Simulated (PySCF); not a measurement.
Species: butylamine, C₄H₁₁N.
InChI=1S/C4H11N/c1-2-3-4-5/h2-5H2,1H3

Torsions of this conformer, `[CH3:1][CH2:2][CH2:3][CH2:4][NH2:5]`: C1–C2–C3–C4 179°, C2–C3–C4–N5 64°, H–N5–C4–C3 -62°, H–N5–C4–C3 57°.

The closed-shell ground state was solved at several levels (PySCF, density fitting, gas phase, non-relativistic). One conformer (not necessarily the lowest) at the PBE0-D3(BJ)/def2-TZVP geometry, without solvent, vibrations or thermal averaging.

```
         level  basis functions  total energy (Eh)  HOMO (eV)  LUMO (eV)  gap (eV)  dipole (D)
B97-2/pcSseg-2              334          -213.8055      -6.53       0.64      7.17        1.32
  KT3/pcSseg-2              334          -217.2764      -5.49      -0.27      5.22        1.21
 PBE0/pcSseg-2              334          -213.6192      -6.80       0.60      7.40        1.34
```

Estimate the row for wB97X-D/pcSseg-2, a basis of 334 functions; the other rows only guide the guess.

Total energy -213.8156 Eh, HOMO -8.71 eV, LUMO 2.30 eV, gap 11.01 eV, dipole 1.39 D.

Over all these levels, which gives the widest orbital gap and which the narrowest?

wB97X-D/pcSseg-2 (range-separated hybrid) has the widest, 11.01 eV, and KT3/pcSseg-2 (GGA) the narrowest, 5.22 eV. From the narrowest to the widest the HOMO moves by -3.22 eV and the LUMO by +2.57 eV.

In the pcSseg-2 basis, how does the gap go with the fixed share of exact exchange?

KT3 (0 %) 5.22 eV; B97-2 (21 %) 7.17 eV; PBE0 (25 %) 7.40 eV. Each rise in the share widens the gap here.

How far do the dipole and the HOMO energy spread over the levels?

The dipole runs from 1.21 to 1.39 D (mean 1.31 D) and the HOMO from -8.71 to -5.49 eV.

The pairwise dispersion term of wB97X-D wasn't added to the energies; at a given geometry it leaves orbitals and properties as they are.

Wall times with 16 atoms in the input: PBE0/pcSseg-2 NMR shielding, 48 s; B97-2/pcSseg-2 NMR shielding, 49 s; KT3/pcSseg-2 NMR shielding, 61 s; wB97X-D/pcSseg-2 NMR shielding, 63 s. They ran on one thread of Arm Neoverse V2. Each time covers all that its run computed. The hosts were shared with other jobs, which can slow a run.
